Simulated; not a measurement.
A set of related cells and their volume per atom.

Cell A: MoN (rock salt, Fm-3m), 2 atoms in the cell; this is a structure built by hand that this text hasn't matched to a measured one; metallic (partly filled levels) with PBE; spin state with PBE: run without spin, k-point mesh 14×14×14 on the run's own vectors.
```
MoN
1.0
    0.00000     2.16792     2.16792
    2.16792     0.00000     2.16792
    2.16792     2.16792     0.00000
N Mo
1 1
Cartesian
  0.00000   0.00000   0.00000
  2.16792   2.16792   2.16792
```

Cell B: MoN (NiAs type, P6₃/mmc), 4 atoms in the cell; metallic (partly filled levels) with PBE; spin state with PBE: run without spin, k-point mesh 18×18×6 on the run's own vectors.
```yaml
crystal:
  lattice:
    - [2.85780, 0.00000, 0.00000]
    - [-1.42890, 2.47493, 0.00000]
    - [0.00000, 0.00000, 5.68963]
  atoms:
    - { symbol: Mo, position: [0.00000, 0.00000, 0.00000] }
    - { symbol: Mo, position: [0.00000, 0.00000, 0.50000] }
    - { symbol: N, position: [0.66667, 0.33333, 0.25000] }
    - { symbol: N, position: [0.33333, 0.66667, 0.75000] }
```

Plane-wave PAW calculations with the program, its PAW set soft_1. Each column's cells are at rest at that level. Cells are local rest points, mostly with their start's symmetry. No Hubbard U is applied. The meshes named are those of the closing points.

Values (Å³):

| cell | PBE |
|---|---|
| A | 10.19 |
| B | 10.06 |

With PBE the value of A exceeds that of B by 0.13 Å³.
